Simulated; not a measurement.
# Structure relaxation of BPt3

Level of theory: DFT PBE, scalar-relativistic, plane waves, PAW. Cutoff 420 eV, Γ-centred k mesh, Gaussian smearing, no spin polarisation in the final step.

BPt3 was placed on the BiF3 (D0_3) structure type (Fm-3m, No. 225), with B in place of Bi, Pt in place of F, at a guessed volume.

```xyz
4
Lattice="0.0000 3.1976 3.1976 3.1976 0.0000 3.1976 3.1976 3.1976 0.0000" Properties=species:S:1:pos:R:3 pbc="T T T"
B     0.0000    0.0000    0.0000
Pt    3.1976    3.1976    3.1976
Pt    1.5988    1.5988    1.5988
Pt    4.7964    4.7964    4.7964
```

Cell and atoms relax at zero pressure; the relaxation can't lower the symmetry of the start. After a coarse first stage the cell is made exact in the group found at 0.06 Å.

Formation energies are uncorrected and refer to the elements' standard structures at the same level.

(1) Describe the relaxed structure.

(2) What are its volume, energy, density and gap?

Results:

(1) It keeps Fm-3m (No. 225). The result has the BiF3 (D0_3) structure. Conventional cell: a = 6.085 Å. Around B lie 8 Pt at 2.63 Å and 6 Pt at 3.04 Å; Pt on Wyckoff site b (1 atom of the primitive cell) is coordinated by 8 Pt at 2.63 Å and 6 B at 3.04 Å; around Pt on Wyckoff site c (2 atoms of the primitive cell) lie 4 B at 2.63 Å, 4 Pt at 2.63 Å and 6 Pt at 3.04 Å.

```cif
data_structure
_symmetry_space_group_name_H-M 'Fm-3m'
_symmetry_Int_Tables_number 225
_cell_length_a 6.0852
_cell_length_b 6.0852
_cell_length_c 6.0852
_cell_angle_alpha 90.000
_cell_angle_beta 90.000
_cell_angle_gamma 90.000
_cell_volume 225.33
loop_
_atom_site_label
_atom_site_type_symbol
_atom_site_symmetry_multiplicity
_atom_site_Wyckoff_symbol
_atom_site_fract_x
_atom_site_fract_y
_atom_site_fract_z
_atom_site_occupancy
B1 B 4 a 0.00000 0.00000 0.00000 1
Pt1 Pt 4 b 0.50000 0.00000 0.00000 1
Pt2 Pt 8 c 0.25000 0.75000 0.75000 1
```

(2) The volume per atom is 14.08 Å³ and the density is 17.57 g/cm³. The energy over the elements is 0.62 eV/atom and the gap on the 14×14×14 mesh is 0 eV (a metal).

The final run used a 14×14×14 mesh on its 4-atom cell and 0.10 eV smearing. For metals, differences of a few meV/atom aren't resolved. Spin–orbit coupling is left out. A structure relaxed within its symmetry needn't be a true minimum. The steps took about 40 core-seconds in all.

Cost: 3 runs of about 0.72 core-minutes in all, on Arm Neoverse V1 (shared hosts).